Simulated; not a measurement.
Relaxing HfCl2

Level of theory: DFT PBE, scalar-relativistic, plane waves, PAW. Cutoff 420 eV, Γ-centred k mesh, Gaussian smearing, no spin polarisation in the final step.

HfCl2 was placed on the sites of a reported Cr2B cell (I4/mcm, No. 140), with Hf in place of B, Cl in place of Cr, at a guessed volume.

```yaml
crystal:
  lattice:
    - [-3.51570, 3.51570, 2.92647]
    - [3.51570, -3.51570, 2.92647]
    - [3.51570, 3.51570, -2.92647]
  atoms:
    - { symbol: Hf, position: [0.25000, 0.25000, 0.00000] }
    - { symbol: Hf, position: [0.75000, 0.75000, 0.00000] }
    - { symbol: Cl, position: [0.66700, 0.16700, 0.83400] }
    - { symbol: Cl, position: [0.16700, 0.33300, 0.50000] }
    - { symbol: Cl, position: [0.33300, 0.83300, 0.16600] }
    - { symbol: Cl, position: [0.83300, 0.66700, 0.50000] }
```

Steps on the 4×4×4 mesh (6 atoms). 5 of 6 steps are shown, and the free energy counts from the last. Trial steps that were taken back and renewals of the plane-wave basis can be among the rows.

| step | ΔF (meV/atom) | V (Å³/atom) | P (GPa) | largest force component (eV/Å) |
| --- | --- | --- | --- | --- |
| 1 | 121.7 | 24.11 | -6.85 | 0.448 |
| 2 | 12.9 | 21.24 | -0.37 | 0.040 |
| 3 | 1.2 | 20.88 | 0.02 | 0.066 |
| 4 | 0.0 | 21.07 | -0.24 | 0.012 |
| 6 | 0.0 | 21.04 | 0.00 | 0.001 |

Steps on the 8×8×8 mesh (6 atoms). 4 of 5 steps are shown, and the free energy counts from the last.

```csv
step,ΔF (meV/atom),V (Å³/atom),P (GPa),largest force component (eV/Å)
1,3.1,21.04,-0.27,0.072
2,1.6,20.55,0.63,0.056
3,0.0,20.88,-0.09,0.009
5,0.0,20.84,-0.02,0.000
```

A final relaxation ran on a 10×10×10 mesh. The relaxed crystal, I4/mcm (No. 140):

```
Hf Cl
1.0
    -3.27596    3.27596    2.90829
     3.27596   -3.27596    2.90829
     3.27596    3.27596   -2.90829
Hf Cl
2 4
Direct
  0.25000 0.25000 0.00000
  0.75000 0.75000 0.00000
  0.68286 0.18286 0.86571
  0.18286 0.31714 0.50000
  0.31714 0.81714 0.13429
  0.81714 0.68286 0.50000
```

```yaml
Volume_per_atom: 20.81 Å³
Density: 6.63 g/cm³
Energy_over_the_elements: -0.86 eV/atom
Gap_on_the_10×10×10_mesh: 0 eV (a metal)
```

The zero of energy is the elements' standard structures at the same level (Cl₂ as a molecule); no fitted shifts are applied.

The final run used a 10×10×10 mesh on its 6-atom cell and 0.10 eV smearing. The k mesh leaves about 4 meV/atom of noise in metals. Spin–orbit coupling is left out.

A structure relaxed within its symmetry needn't be a true minimum.

Cost: 4 runs of about 5.9 core-minutes in all, on Intel Xeon Platinum 8259CL (Skylake/Cascade Lake) (shared hosts).